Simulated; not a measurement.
Cost and result for the atomization energy of C2H4F3N (`CNC(F)(F)F`) (10 atoms, 9 bonds).

```xyz
10

C     0.6442   -0.4067   -0.9932
N    -0.2638   -0.6021    0.1239
C    -0.4281    0.4812    0.9804
F     0.7196    0.7943    1.5881
F    -1.3423    0.1920    1.9085
F    -0.8458    1.6243    0.3774
H     0.3192    0.3739   -1.6898
H     0.7329   -1.3490   -1.5327
H     1.6318   -0.1473   -0.6124
H    -1.1677   -0.9606   -0.1502
```

Charge 0, multiplicity 1. The structure was optimised at the PBE0-D4/def2-TZVP level. Program: an electronic-structure code. All runs use 4 threads of an Intel Xeon Platinum 8259CL on a shared host. Times are those of one run each, without the atoms' runs, and a repeat can differ threefold. Electronic energies, without spin–orbit coupling; frozen cores. CCSD(T)/CBS adds CCSD(T) − MP2 in def2-TZVPP to the MP2 limit, and its time is that of the two runs behind it. T1 = 0.011. B3LYP takes the VWN-RPA correlation (the form of Gaussian; ORCA's B3LYP/G).

CCSD(T)/CBS is a level of theory with its own doubt, some kJ/mol a heavy atom from the limit and from the frozen cores, so smaller differences don't rank the functionals.

```
                            level  functions  wall time  atomization (kJ/mol)  difference from CCSD(T)/CBS  per bond
             revPBE-D4/def2-TZVPP        242      2.4 s                3881.1                         14.8       1.6
               BLYP-D4/def2-TZVPP        242      2.7 s                3890.4                         24.1       2.7
              BHLYP-D4/def2-TZVPP        242      3.8 s                3689.3                       -177.0     -19.7
               PBE0-D4/def2-TZVPP        242      4.1 s                3894.4                         28.1       3.1
B3LYP-D4/def2-TZVPP (with forces)        242      5.5 s                3862.6                         -3.7      -0.4
            r2SCANh-D4/def2-TZVPP        242      5.5 s                3843.7                        -22.6      -2.5
                B2PLYP/def2-TZVPP        242      6.5 s                3829.0                        -37.3      -4.2
               ωB97X-V/def2-TZVPP        242        8 s                3892.4                         26.1       2.9
                 CCSD(T)/def2-SVP        104      8.5 s                3676.3                       -190.0     -21.1
 ωB97M-V/def2-TZVPP (with forces)        242       11 s                3893.1                         26.8       3.0
                   MP2/def2-QZVPP        462       25 s                3938.5                         72.2       8.0
               CCSD(T)/def2-TZVPP        242    2.6 min                3756.7                       -109.6     -12.2
                CCSD(T)/CBS(def2)          –      3 min                3866.3                          0.0       0.0
```

From PBE to PBE0 (25 % exact exchange), in def2-TZVPP and without D4, the atomization energy moves by −122.7 kJ/mol: exact exchange takes away binding that semilocal exchange gives to molecules. Leaving LDA and LC-ωPBE aside and taking each functional with its dispersion term where it has one, the values, not all of them listed here, spread over 330.5 kJ/mol, from BHLYP-D4 to PBE-D4. LDA lies +616.6 kJ/mol from PBE without D4, its usual overbinding. In def2-TZVPP, CCSD(T) changes the Hartree–Fock value by +1102.2 kJ/mol (the triples alone add +71.7 kJ/mol) and MP2 changes it by +1219.2 kJ/mol; breaking electron pairs costs correlation energy, which Hartree–Fock lacks.
